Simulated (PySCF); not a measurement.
Molecule: `InChI=1S/C4H9NO/c1-3(2)4(5)6/h3H,1-2H3,(H2,5,6)`.

Bonds (- single, = double, # triple, : aromatic): C1-C2 1.531 Å, C2-C3 1.520 Å, C2-C4 1.527 Å, C4-N5 1.360 Å, C4=O6 1.214 Å. C1 carries H7, H8, H9; C2 carries H10; C3 carries H11, H12, H13; N5 carries H14, H15. H14 is cis to the C=O or C=S heteroatom; H15 is trans to the C=O or C=S heteroatom.

Geometry PBE0-D3(BJ)/def2-SVP throughout; GIAO in PySCF, gas phase, one conformer, non-relativistic; equivalent atoms averaged; functional PBE0.

(1) How do the shifts δ (against TMS, NH3, H2O at the same level) depend on the basis set? (ppm; last column core-seconds on shared hosts with different chips, so compare them loosely)

(2) Which nucleus moves most, in ppm?

(3) Taking the largest basis, def2-TZVP (240 functions), as the yardstick, rank the others by their worst heavy-atom deviation.

## Answers

(1) 
```tsv
basis set	functions	C4	C2	C1/C3	N5	O6	H15	H14	H10	H7/H8/H9/H11/H12/H13	core-s
STO-3G	39	109.3	33.8	22.4	57.4	392.6	4.08	3.97	1.41	0.94	6
6-31G	72	166.0	35.5	21.1	91.8	386.2	4.21	3.81	2.05	1.22	12
6-31G*	102	161.1	33.6	20.2	90.5	357.4	3.91	3.64	2.03	1.08	17
def2-SVP	129	167.1	34.1	20.3	100.4	386.1	4.12	3.80	1.74	0.93	22
pcSseg-1	147	176.8	36.3	21.4	112.8	410.9	4.47	4.21	1.74	1.10	16
6-311+G(2d,p)	216	176.1	37.0	20.2	106.3	389.9	4.40	4.23	2.15	1.05	46
def2-TZVP	240	177.4	37.6	21.0	108.3	397.7	4.44	4.18	2.16	1.04	55
```

(2) C4 (amide carbonyl carbon): from 109.3 ppm with STO-3G to 177.4 ppm with def2-TZVP. The smallest spread is 0.29 ppm, at H7/H8/H9/H11/H12/H13. Proton shifts span only some 12 ppm, so a few tenths of a ppm matter as much there as several ppm in carbon.

(3) 6-311+G(2d,p) 7.8 ppm (216 functions), def2-SVP 11.5 ppm (129 functions), pcSseg-1 13.2 ppm (147 functions), 6-31G 16.4 ppm (72 functions), 6-31G* 40.3 ppm (102 functions), STO-3G 68.1 ppm (39 functions).

A small basis that lands close on one nucleus may do so by chance; judge by the trend and by all nuclei.

Hardware for the timed runs behind this: one thread of Arm Neoverse V2 (where recorded). Some machines were shared with other jobs.
